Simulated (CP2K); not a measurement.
# C2H4F2OS (SMILES O=S(CF)CF) at AM1

What is the vertical electron affinity of C2H4F2OS at AM1? 

Program for the calculation: CP2K 2026.2.

2 further runs of the same task are left out: 2 set aside as unsound or not needed.

### 1 The structure to begin with

The species is C2H4F2OS (10 atoms), meant as a singlet with charge 0. As SMILES, `O=S(CF)CF`. The coordinates come from a GFN2-xTB relaxation. This is one conformer, not always the lowest.

Bond lengths: O1–S2 1.449 Å, S2–C3 1.890 Å, C3–F4 1.359 Å, S2–C5 1.890 Å, C5–F6 1.359 Å, C3–H7 1.092 Å, C3–H8 1.091 Å, C5–H9 1.092 Å, C5–H10 1.091 Å. Some angles: O1–S2–C3 105.4°, O1–S2–C5 105.4°, C3–S2–C5 91.7°, S2–C3–F4 107.4°, S2–C5–F6 107.4°, S2–C3–H7 109.3°, S2–C3–H8 111.2°, F4–C3–H7 108.2°, F4–C3–H8 107.6°, S2–C5–H9 109.4°.

### 2 Energy and gradient at AM1

mol.inp

```
&GLOBAL
  PROJECT mol
  RUN_TYPE ENERGY_FORCE
  PRINT_LEVEL MEDIUM
&END GLOBAL
&FORCE_EVAL
  METHOD QUICKSTEP
  &DFT
    # Quickstep
    &QS
      METHOD AM1
      EPS_DEFAULT 1.0E-10
      &SE
        &COULOMB
          CUTOFF [angstrom] 50
          RC_RANGE [angstrom] 0
        &END COULOMB
        &EXCHANGE
          CUTOFF [angstrom] 50
          RC_RANGE [angstrom] 0
        &END EXCHANGE
      &END SE
    &END QS
    # cluster boundary conditions
    &POISSON
      PERIODIC NONE
      POISSON_SOLVER ANALYTIC
    &END POISSON
    &SCF
      SCF_GUESS ATOMIC
      EPS_SCF 1.0E-07
      MAX_SCF 30
      &OT
        MINIMIZER DIIS
        PRECONDITIONER FULL_ALL
      &END OT
      &OUTER_SCF
        EPS_SCF 1.0E-07
        MAX_SCF 10
      &END OUTER_SCF
    &END SCF
    # extra output
    &PRINT
      &MOMENTS
        PERIODIC F
        REFERENCE COM
        MAX_MOMENT 1
      &END MOMENTS
      &MO_CUBES
        NLUMO 1
        NHOMO -1
        WRITE_CUBE F
      &END MO_CUBES
      &HIRSHFELD OFF
      &END HIRSHFELD
    &END PRINT
  &END DFT
  &SUBSYS
    # vacuum box
    &CELL
      ABC 19.5 20.2 19.3
      PERIODIC NONE
    &END CELL
    &COORD
      O     -1.979060    -0.468810    -0.328870
      S     -0.810000    -0.563310     0.521560
      C      0.604600    -1.067910    -0.626290
      F      0.602100    -2.424930    -0.703020
      C     -0.146320     1.201200     0.658380
      F     -0.806600     1.805780     1.681280
      H      0.419370    -0.668640    -1.625600
      H      1.569920    -0.762000    -0.219780
      H     -0.370790     1.744720    -0.261710
      H      0.916780     1.203900     0.904060
    &END COORD
    &TOPOLOGY
      &CENTER_COORDINATES
      &END CENTER_COORDINATES
    &END TOPOLOGY
  &END SUBSYS
  # extra output
  &PRINT
    &FORCES ON
    &END FORCES
  &END PRINT
&END FORCE_EVAL
```

Run with:

```console
OMP_NUM_THREADS=1 cp2k.psmp -i mol.inp > mol.out 2>&1
```

Log, cut to the lines that bear on the results:

```text
CP2K| version string:                                       CP2K version 2026.2
[...]
 GLOBAL| Method name                                                        CP2K
[...]
 GLOBAL| Run type                                                   ENERGY_FORCE
[...]
                             - Atoms:                                         10
[...]
                             - Spherical basis functions:                     28
[...]
 Number of electrons:                                                         38
[...]
     1 OT DIIS     0.15E+00    0.0     0.37868434       -58.9442297657 -5.89E+01
[...]
    10 OT DIIS     0.15E+00    0.0     0.00000005       -65.9892733935 -2.09E-12
  *** SCF run converged in    10 steps ***
  Core-core repulsion energy [eV]:                           3322.51871488085681
  Core Hamiltonian energy [eV]:                             -2960.48627598231178
  Two-electron integral energy [eV]:                        -4315.38377524934185
  Electronic energy [eV]:                                   -5118.17816360698271
  Total energy [eV]:                                        -1795.65944872612590
  Atomic reference energy [eV]:                              1790.58897739445752
  Heat of formation [kcal/mol]:                              -116.92785593838035
[...]
 SE_DIPOLE| Moment [Debye]         -3.01878898      -0.35874335      -1.12613732
 SE_DIPOLE| Derivative [a.u.]       0.00000000       0.00000000       0.00000000
 *** WARNING in qs_scf_post_se.F:140 :: Printing of MO cube files not ***
 *** implemented for Semi-Empirical method.                           ***
 ENERGY| Total FORCE_EVAL ( QS ) energy [hartree]            -65.989273393513457
 FORCES| Atomic forces [hartree/bohr]
 FORCES|   Atom     x               y               z               |f|
 FORCES|      1 -1.05240119E-02  2.71472968E-03 -1.09902940E-02   1.54567508E-02
 FORCES|      2  3.63700071E-02  1.07251083E-02  2.27183874E-03   3.79864004E-02
 FORCES|      3 -2.92211411E-02  3.41979245E-03  1.86612225E-02   3.48397947E-02
 FORCES|      4  1.72863700E-03 -3.07523667E-02 -2.95699455E-03   3.09425284E-02
 FORCES|      5 -1.84634154E-02 -2.95800359E-02  1.65474162E-07   3.48694168E-02
 FORCES|      6 -1.36382663E-02  1.54522667E-02  2.28736884E-02   3.07892916E-02
 FORCES|      7 -6.51769303E-04  1.20312646E-02 -1.58788777E-02   1.99327592E-02
 FORCES|      8  1.39257320E-02  1.25147085E-02  6.78008544E-03   1.99126467E-02
 FORCES|      9  1.07603158E-03  7.39748886E-03 -1.84612600E-02   1.99172992E-02
 FORCES|     10  1.93981963E-02 -3.92295659E-03 -2.29957426E-03   1.99240471E-02
 FORCES| Sum    -1.17961196E-16  1.02695630E-15  1.06858966E-15
 FORCES| Total atomic force                                       1.48675416E-15
[...]
```

Run time: 1.4 s. Hardware: 1 thread of Intel Xeon 6975P-C (Granite Rapids), shared host; peak memory 0.19 GiB.

### 3 The doublet anion

run.inp

```
&GLOBAL
    PROJECT run
    RUN_TYPE ENERGY_FORCE
    PRINT_LEVEL MEDIUM
&END GLOBAL

&FORCE_EVAL
    METHOD QS
    &DFT
        CHARGE -1
        MULTIPLICITY 2
        UKS T
        ! Quickstep
        &QS
            METHOD AM1
            EPS_DEFAULT 1.0E-10
            &SE
                &COULOMB
                    CUTOFF [angstrom] 50
                    RC_RANGE [angstrom] 0
                &END COULOMB
                &EXCHANGE
                    CUTOFF [angstrom] 50
                    RC_RANGE [angstrom] 0
                &END EXCHANGE
            &END SE
        &END QS
        &POISSON
            PERIODIC NONE
            POISSON_SOLVER ANALYTIC
        &END POISSON
        ! self-consistent field
        &SCF
            SCF_GUESS ATOMIC
            EPS_SCF 1.0E-07
            MAX_SCF 40
            &OT
                MINIMIZER DIIS
                PRECONDITIONER FULL_ALL
            &END OT
            &OUTER_SCF
                EPS_SCF 1.0E-07
                MAX_SCF 10
            &END OUTER_SCF
        &END SCF
        ! extra output
        &PRINT
            &MOMENTS
                PERIODIC F
                REFERENCE COM
                MAX_MOMENT 1
            &END MOMENTS
            &MO_CUBES
                NLUMO 5
                NHOMO -1
                WRITE_CUBE F
            &END MO_CUBES
            &HIRSHFELD OFF
            &END HIRSHFELD
        &END PRINT
    &END DFT
    ! atoms, cell and kinds
    &SUBSYS
        ! vacuum box
        &CELL
            ABC 19.5 20.2 19.3
            PERIODIC NONE
        &END CELL
        &COORD
            O     -1.979060    -0.468810    -0.328870
            S     -0.810000    -0.563310     0.521560
            C      0.604600    -1.067910    -0.626290
            F      0.602100    -2.424930    -0.703020
            C     -0.146320     1.201200     0.658380
            F     -0.806600     1.805780     1.681280
            H      0.419370    -0.668640    -1.625600
            H      1.569920    -0.762000    -0.219780
            H     -0.370790     1.744720    -0.261710
            H      0.916780     1.203900     0.904060
        &END COORD
        &TOPOLOGY
            &CENTER_COORDINATES
            &END CENTER_COORDINATES
        &END TOPOLOGY
    &END SUBSYS
    ! extra output
    &PRINT
        &FORCES ON
        &END FORCES
    &END PRINT
&END FORCE_EVAL
```

Run with:

```console
OMP_NUM_THREADS=1 cp2k.psmp -i run.inp > run.out 2>&1
```

Log, cut to the lines that bear on the results:

```text
CP2K| version string:                                       CP2K version 2026.2
[...]
 GLOBAL| Method name                                                        CP2K
[...]
 GLOBAL| Run type                                                   ENERGY_FORCE
[...]
                             - Atoms:                                         10
[...]
                             - Spherical basis functions:                     28
[...]
 Number of electrons:                                                         20
[...]
     1 OT DIIS     0.15E+00    0.0     0.18812372       -59.0216643794 -5.90E+01
[...]
    29 OT DIIS     0.15E+00    0.0     0.00000007       -66.0146788671 -1.47E-11
  *** SCF run converged in    29 steps ***
  Core-core repulsion energy [eV]:                           3322.51871488085681
  Core Hamiltonian energy [eV]:                             -3006.80846327732661
  Two-electron integral energy [eV]:                        -4224.12203684650740
  Electronic energy [eV]:                                   -5118.86948170058076
  Total energy [eV]:                                        -1796.35076681972373
  Atomic reference energy [eV]:                              1790.58897739445752
  Heat of formation [kcal/mol]:                              -132.87003116594889
[...]
 SE_DIPOLE| Moment [Debye]         -3.01073661      -0.21127526      -1.38725979
 SE_DIPOLE| Derivative [a.u.]       0.00000000       0.00000000       0.00000000
 *** WARNING in qs_scf_post_se.F:140 :: Printing of MO cube files not ***
 *** implemented for Semi-Empirical method.                           ***
 ENERGY| Total FORCE_EVAL ( QS ) energy [hartree]            -66.014678867092911
[...]
```

It took 2.3 s on 1 thread of Intel Xeon 6975P-C (Granite Rapids), shared host; peak memory 0.19 GiB.

### 4 Summary of results

Level: AM1.

```
                                                   quantity            value
                             singlet C2H4F2OS: total energy     -65.98927 Eh
                            singlet C2H4F2OS: dipole moment           3.24 D
singlet C2H4F2OS: heat of formation at this unrelaxed shape  -116.9 kcal/mol
                 singlet C2H4F2OS: largest force on an atom       1.953 eV/Å
                                doublet anion: total energy     -66.01468 Eh
   doublet anion: heat of formation at this unrelaxed shape  -132.9 kcal/mol
                    doublet anion: largest force on an atom       4.177 eV/Å
          vertical electron affinity (to the doublet anion)         0.691 eV
```

What this shows: At fixed nuclei the extra electron is bound by 0.69 eV (15.9 kcal/mol). The largest force (singlet C2H4F2OS) is 1.95 eV/Å: the shape isn't a stationary point for this species at this level. A minimal valence basis can't be trusted even for the sign of an electron affinity.
